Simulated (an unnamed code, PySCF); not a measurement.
Complex: CH4O (SMILES CO) (first 6 atoms) with CH4O (SMILES CO); geometry from B3LYP-D3(BJ)/def2-TZVP.
(charge 0, multiplicity 1):
```tsv
atom	x (Å)	y (Å)	z (Å)
C	0.3047	-0.5928	-0.1516
O	-0.6332	0.2390	0.5350
H	0.0647	-1.6530	-0.0359
H	1.2762	-0.4058	0.3010
H	0.3547	-0.3419	-1.2145
H	-1.5125	0.0886	0.1731
C	0.4915	0.4928	3.9203
O	-0.1988	-0.5359	3.2376
H	1.4013	0.8060	3.3928
H	0.7828	0.1021	4.8957
H	-0.1349	1.3790	4.0801
H	-0.4490	-0.2069	2.3593
```

Interaction energies are E(AB) − E(A) − E(B) at the monomers' geometry in the complex; basis-set methods are counterpoise corrected.

Frozen-core correlation. CBS(a, b) extrapolates the correlation energy as X⁻³ and adds the Hartree–Fock energy of set b.

Programs: unnamed code; PySCF for the dispersion terms. Each number belongs to the level named beside it.

PBE/def2-TZVPPD gives -221.7 meV for the interaction energy.

Problem. How do the other levels lie against it? Give each less PBE: PBE-D3(BJ)/def2-TZVPPD, r2SCAN/def2-TZVPPD, B3LYP/def2-TZVPPD, wB97M-V/def2-TZVPPD, B2PLYP/def2-TZVPPD, MP2/CBS(aug-cc-pVDZ, aug-cc-pVTZ), MP2/CBS(aug-cc-pVDZ, aug-cc-pVTZ) + ΔCCSD(T)/aug-cc-pVDZ.

Solution. PBE-D3(BJ)/def2-TZVPPD -41.6; r2SCAN/def2-TZVPPD -24.1; B3LYP/def2-TZVPPD 26.4; wB97M-V/def2-TZVPPD -27.0; B2PLYP/def2-TZVPPD 4.5; MP2/CBS(aug-cc-pVDZ, aug-cc-pVTZ) -28.4; MP2/CBS(aug-cc-pVDZ, aug-cc-pVTZ) + ΔCCSD(T)/aug-cc-pVDZ -24.4 meV. 2 of 7 lie above PBE; the widest gap is to PBE-D3(BJ)/def2-TZVPPD.
